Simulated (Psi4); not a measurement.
# PBE/aug-cc-pVTZ run of NO+ (nitrosonium)

Aim: the vertical singlet–triplet gap of NO+ (nitrosonium) at PBE/aug-cc-pVTZ, from 2 runs. 

The results are computed with Psi4 1.11.

## (1) The system as given

NO+ has 2 atoms, charge +1, and is taken as a singlet. SMILES: `N#[O+]`. Geometry: the measured bond length.

Bond lengths: N1–O2 1.063 Å.

## (2) Energy and forces at PBE/aug-cc-pVTZ

File job.in:

```
memory 1600 mb

molecule {
  1 1
  N      0.000000     0.000000     0.000000
  O      0.000000     0.000000     1.063220
  units angstrom
  symmetry c1
}

set {
  basis                aug-cc-pVTZ
  puream               true
  e_convergence        1e-09
  d_convergence        1e-08
  scf_type             pk
  dft_radial_points    99
  dft_spherical_points 590
}

e, wfn = gradient('pbe', return_wfn=True)
oeprop(wfn, 'MAYER_INDICES', 'LOWDIN_CHARGES', 'WIBERG_LOWDIN_INDICES', title='PBE')
print_variables()
```

Started as:

```bash
$ psi4 -n 1 job.in job.out
```

job.out, shortened:

```text
[...]
  Running in c1 symmetry.
[...]
  Nuclear repulsion =   27.871864522413048
[...]
  Multiplicity = 1
[...]
  Nalpha       = 7
  Nbeta        = 7
[...]
    Number of basis functions: 92
[...]
   @RKS iter   1:  -129.45818483454258    2.13606e-01   1.44043e-03 ADIIS/DIIS
[...]
   @RKS iter   8:  -129.46290179099779   -1.26391e-10   2.50347e-09 DIIS
[...]
    Orbital Energies [Eh]
    ---------------------
    Doubly Occupied:
       1A    -19.379781     2A    -14.609721     3A     -1.677087
       4A     -1.022311     5A     -0.933479     6A     -0.933479
       7A     -0.849677
[...]
  @RKS Final Energy:  -129.46290179099779
   => Energetics <=
    Nuclear Repulsion Energy =             27.8718645224130483
    One-Electron Energy =                -225.2235448089900842
    Two-Electron Energy =                  82.7568689923400598
    DFT Exchange-Correlation Energy =     -14.8680904967608019
    Empirical Dispersion Energy =           0.0000000000000000
    VV10 Nonlocal Energy =                  0.0000000000000000
    Total Energy =                       -129.4629017909977904
[...]
 Multipole Moments:
 ------------------------------------------------------------------------------------
     Multipole            Electronic (a.u.)      Nuclear  (a.u.)        Total (a.u.)
 ------------------------------------------------------------------------------------
 L = 1.  Multiply by 2.5417464519 to convert [e a0] to [Debye]
 Dipole X            :         -0.0000000            0.0000000           -0.0000000
 Dipole Y            :          0.0000000            0.0000000            0.0000000
 Dipole Z            :         -0.1278191            0.0040314           -0.1237877
 Magnitude           :                                                    0.1237877
[...]
  -Total Gradient:
     Atom            X                  Y                   Z
    ------   -----------------  -----------------  -----------------
       1        0.000000000000     0.000000000000     0.021517585489
       2       -0.000000000000    -0.000000000000    -0.021518158669
[...]
```

It took 15 s on 1 thread of Intel Xeon 6975P-C (Granite Rapids), shared host; peak memory 0.66 GiB.

## (3) The triplet at the same level

File job.py:

```python
import psi4

psi4.set_memory('1600 MB')
psi4.set_num_threads(1)
psi4.set_output_file('output.dat', False)

m = psi4.geometry("""
1 3
N
O 1 1.06322
units angstrom
symmetry c1
""")

psi4.set_options({
    'basis': 'aug-cc-pVTZ',
    'reference': 'uks',
    'puream': True,
    'e_convergence': 1e-09,
    'd_convergence': 1e-08,
    'scf_type': 'pk',
    'dft_radial_points': 99,
    'dft_spherical_points': 590,
    'maxiter': 100,
})

energy_value, wavefunction = psi4.gradient("pbe", return_wfn=True)
psi4.oeprop(wavefunction, "QUADRUPOLE", "LOWDIN_CHARGES", "MULLIKEN_CHARGES", title="PBE")
print('gradient / Eh bohr^-1')
print(energy_value.np.round(6))
print(f'energy = {wavefunction.energy():.10f} Eh')
for k, v in sorted(psi4.core.scalar_variables().items()):
    print(f'{k:45s} {v:18.10f}')
```

Started as:

```bash
$ python job.py
```

output.dat, shortened:

```text
[...]
  Running in c1 symmetry.
[...]
  Nuclear repulsion =   27.871864522413055
[...]
  Multiplicity = 3
[...]
  Nalpha       = 8
  Nbeta        = 6
[...]
    Number of basis functions: 92
[...]
   @UKS iter   1:  -129.16706952761311    5.04721e-01   2.51391e-03 ADIIS/DIIS
[...]
   @UKS iter  11:  -129.18495489956382   -2.47837e-11   3.63244e-09 DIIS
[...]
   @S^2 Observed:                2.007008384E+00
[...]
  @UKS Final Energy:  -129.18495489956382
   => Energetics <=
    Nuclear Repulsion Energy =             27.8718645224130555
    One-Electron Energy =                -225.1286519298148221
    Two-Electron Energy =                  83.0034980221836349
    DFT Exchange-Correlation Energy =     -14.9316655143457080
    Empirical Dispersion Energy =           0.0000000000000000
    VV10 Nonlocal Energy =                  0.0000000000000000
    Total Energy =                       -129.1849548995638202
[...]
  -Total Gradient:
     Atom            X                  Y                   Z
    ------   -----------------  -----------------  -----------------
       1       -0.000000000000    -0.000000000000     0.276768787568
       2       -0.000000000000     0.000000000000    -0.276770000894
[...]
 Multipole Moments:
 ------------------------------------------------------------------------------------
     Multipole            Electronic (a.u.)      Nuclear  (a.u.)        Total (a.u.)
 ------------------------------------------------------------------------------------
 L = 1.  Multiply by 2.5417464519 to convert [e a0] to [Debye]
 Dipole X            :         -0.0000000            0.0000000           -0.0000000
 Dipole Y            :         -0.0000000            0.0000000           -0.0000000
 Dipole Z            :         -0.5144304            0.0040314           -0.5103990
 Magnitude           :                                                    0.5103990
 L = 2.  Multiply by 1.3450342976 to convert [e a0^2] to [Debye ang]
 Quadrupole XX       :         -5.6549444            0.0000000           -5.6549444
 Quadrupole XY       :         -0.0073780            0.0000000           -0.0073780
[...]
```

Standard output:

```text
gradient / Eh bohr^-1
[[-0.       -0.        0.276769]
 [-0.        0.       -0.27677 ]]
energy = -129.1849548996 Eh
CURRENT ENERGY                                   -129.1849548996
CURRENT REFERENCE ENERGY                         -129.1849548996
DD SOLVATION ENERGY                                 0.0000000000
DFT FUNCTIONAL TOTAL ENERGY                      -129.1849548996
DFT TOTAL ENERGY                                 -129.1849548996
DFT VV10 ENERGY                                     0.0000000000
DFT XC ENERGY                                     -14.9316655143
GRID ELECTRONS ALPHA                                8.0000000094
GRID ELECTRONS BETA                                 6.0000000090
GRID ELECTRONS TOTAL                               14.0000000183
NUCLEAR REPULSION ENERGY                           27.8718645224
ONE-ELECTRON ENERGY                              -225.1286519298
PCM POLARIZATION ENERGY                             0.0000000000
PE ENERGY                                           0.0000000000
SCF ITERATION ENERGY                             -129.1849548996
SCF ITERATIONS                                     11.0000000000
SCF TOTAL ENERGY                                 -129.1849548996
TWO-ELECTRON ENERGY                                83.0034980222
XC GRID RADIAL POINTS                              99.0000000000
XC GRID SPHERICAL POINTS                          590.0000000000
XC GRID TOTAL POINTS                           115259.0000000000
```

It took 12 s on 1 thread of Intel Xeon 6975P-C (Granite Rapids), shared host; peak memory 0.66 GiB.

## (4) Results

At PBE/aug-cc-pVTZ:

```
                                        quantity          value
                           singlet: total energy  -129.46290 Eh
                            singlet: HOMO energy      -23.12 eV
                            singlet: LUMO energy      -14.54 eV
                          singlet: HOMO–LUMO gap        8.58 eV
               singlet: largest force on an atom     1.107 eV/Å
                           triplet: total energy  -129.18495 Eh
     triplet: HOMO energy (highest over α and β)      -15.33 eV
                                   triplet: ⟨S²⟩          2.007
               triplet: largest force on an atom    14.232 eV/Å
vertical energy of the triplet above the singlet       7.563 eV
```

What this shows: At this shape the triplet lies 7.56 eV (730 kJ/mol) above the singlet. The largest force (singlet) is 1.11 eV/Å: the shape isn't a stationary point for this species at this level.
